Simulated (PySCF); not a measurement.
**Calibrating a computed proton affinity (−ΔH)**

These are calculated values, ωB97X-D3(BJ)/def2-TZVP in PySCF (grid level 2) at geometries from PBE0-D3(BJ)/def2-SVP. ωB97X-D3(BJ) is ωB97X-V with D3(BJ) in place of VV10. Thermal corrections: PBE0-D3(BJ)/def2-SVP frequencies, unscaled, ideal gas at 298.15 K and 1 bar, quasi-RRHO entropy.

```
                              molecule  computed / kJ/mol  measured / kJ/mol
        isocyanic acid, `N=C=O` (CHNO)                732                753
methoxyacetonitrile, `COCC#N` (C3H5NO)                784                758
       cyanoketene, `N#CC=C=O` (C3HNO)                804                782
         isoxazole, `c1cnoc1` (C3H3NO)                861                849
   N-methylformamide, `CNC=O` (C2H5NO)                871                851
      acrylamide, `C=CC(N)=O` (C3H5NO)                876                871
N-methylacetamide, `CNC(C)=O` (C3H7NO)                902                  ?
 tert-butylamine, `CC(C)(C)N` (C4H11N)                946                934
```

Q: Fit a straight line to the complete rows and predict the measured value of `CNC(C)=O` (C3H7NO).

A: measured = 56.5 + 0.9198·computed (7 points, rms 14 kJ/mol, correlation 0.975). At 902 this gives 886 kJ/mol; the measured value is 889 kJ/mol, so the fit is off by 3.

Measured values: NIST Chemistry WebBook, evaluated or the median of agreeing entries.

methoxyacetonitrile: the gap is larger than usual, and may come from another state, site, conformer or species, from the functional or basis, or from an outlying measurement.

(N-methylacetamide) Structures, frequencies and single points took 19 min of wall time on 1 thread of Arm Neoverse N1 (shared host), launched as `OMP_NUM_THREADS=1 python redox_run.py task.json out`.
